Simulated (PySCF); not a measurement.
C4H6N2, SMILES Cc1ncc[nH]1, point group Cs.

Level: PBE0/pcSseg-1 in PySCF (density fitting, grid level 2); geometry and Hessian at that level, cubic constants and property derivatives from steps of ±0.6 along each species' dimensionless normal coordinates, second-order vibrational perturbation theory. The parent has the commonest isotopes.

Equilibrium geometry (Å):

```
atom        x        y        z
  C1   1.8777  -0.1871   0.1093
  C2   0.3936  -0.1990   0.0578
  N3  -0.3748  -1.2338   0.3002
  C4  -1.6608  -0.7935   0.1377
  C5  -1.6775   0.5275  -0.2085
  N6  -0.3557   0.8950  -0.2559
  H7   2.2558   0.5230   0.8550
  H8   2.3189   0.0726  -0.8609
  H9   2.2171  -1.1875   0.3843
 H10  -2.5062  -1.4552   0.2796
 H11  -2.4782   1.2223  -0.4197
 H12  -0.0050   1.8131  -0.4831
```

(1) Give the equilibrium and ground-state rotational constants (MHz) of parent; ²H at 9.

(2) How is the parent's vibrational correction B0 − Be made up?

(3) And its quartic centrifugal distortion constants from the harmonic force field?

A mode lies under 250 cm⁻¹, where this perturbation treatment is rough. Internal rotors are held in one well.

Answers

(1) 
```tsv
species	Ae	Be	Ce	A0	B0	C0	Δ0 (u Å²)	harmonic ZPE (cm⁻¹)
parent	8980.1	3631.2	2628.4	8906.7	3608.8	2610.7	-3.201	21809
²H at 9	8830.5	3472.5	2532.1	8759.2	3449.9	2515.5	-3.278	21110
```

Δ0 = Ic − Ia − Ib from the ground-state constants.

(2) 
```csv
axis,harmonic,Coriolis,cubic,total (MHz)
a,10.1,-38.1,-45.5,-73.5
b,3.09,-3.93,-21.6,-22.4
c,0.854,-1.56,-17,-17.7
```

(3) Asymmetric top, A reduction, Ir representation: ΔJ = 0.25 kHz, ΔJK = 1.51 kHz, ΔK = 0.714 kHz, δJ = 0.069 kHz, δK = 0.0186 kHz.

Timing: the PySCF run behind this (12 atoms in its input) took 38 min of wall time on one thread of AMD EPYC 7R43, with a peak memory of 0.63 GiB. The host was shared, so the time is rough.
